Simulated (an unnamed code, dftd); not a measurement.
Species: C3H4, charge 0, singlet. C3H4 (propa-1,2-diene, SMILES C=C=C).
B3LYP-D3(BJ)/def2-TZVP minimum from the unnamed code:
```xyz
7

C      0.0000     0.0000     0.0000
C     -0.0052     0.0000     1.3001
C      0.0052     0.0000    -1.3001
H     -0.0108     0.9262     1.8632
H     -0.0040    -0.9263     1.8631
H      0.9337     0.0035    -1.8595
H     -0.9188    -0.0034    -1.8668
```
Charge 0, spin multiplicity 1.

Wanted: enthalpy of formation at 298 K (by atomisation, with harmonic B3LYP-D3(BJ) thermal terms and the atoms' measured values of the G2/97 table; no spin-orbit terms), in kcal/mol. Open shells are spin-unrestricted; no spin-orbit coupling. Cores are frozen in correlated methods. Rows without X2C or -DK are non-relativistic. CBS(X,Y): correlation extrapolated as X^-3, Hartree-Fock from the larger set (Q,5: extrapolated as (X+1)exp(-9√X)). A bracket is a step between two methods taken in the basis named. The functionals are non-relativistic, so their misses hold any scalar relativity. Double hybrids freeze cores in their MP2 part. 'core' is core correlation in cc-pwCVTZ, 'X2C' scalar relativity in cc-pVTZ-DK, both at CCSD(T). Where a partner has so few electrons that a lower coupled-cluster level is exact, that level stands in.

Measured: 45.4 kcal/mol, 190.2 kJ/mol (Active Thermochemical Tables 1.112 (ions: stationary electron), as tabulated in the package chemicals); atomic spin-orbit terms, which the calculations lack, would raise the computed values.

```json
[
 {"level": "B3LYP-D3(BJ)/def2-TZVPD", "program": "unnamed code + dftd3", "enthalpy of formation at 298 K (kcal/mol)": "41.8", "error against that value": "-3.6"},
 {"level": "B2GP-PLYP-D4/def2-TZVPD", "program": "unnamed code + dftd4", "enthalpy of formation at 298 K (kcal/mol)": "53.4", "error against that value": "8.0"},
 {"level": "MP2/cc-pV5Z", "program": "unnamed code", "enthalpy of formation at 298 K (kcal/mol)": "40.5", "error against that value": "-4.9"},
 {"level": "CCSD(T)/CBS(cc-pVQZ,cc-pV5Z) + core + X2C", "program": "unnamed code", "enthalpy of formation at 298 K (kcal/mol)": "45.9", "error against that value": "0.5"},
 {"level": "CCSDT(Q)/cc-pVDZ", "program": "unnamed code", "enthalpy of formation at 298 K (kcal/mol)": "98.6", "error against that value": "53.2"},
 {"level": "CCSD(T)/CBS(cc-pVQZ,cc-pV5Z) + [CCSDT(Q) - CCSD(T)]/cc-pVDZ + core + X2C", "program": "unnamed code", "enthalpy of formation at 298 K (kcal/mol)": "45.3", "error against that value": "-0.1"}
]
```
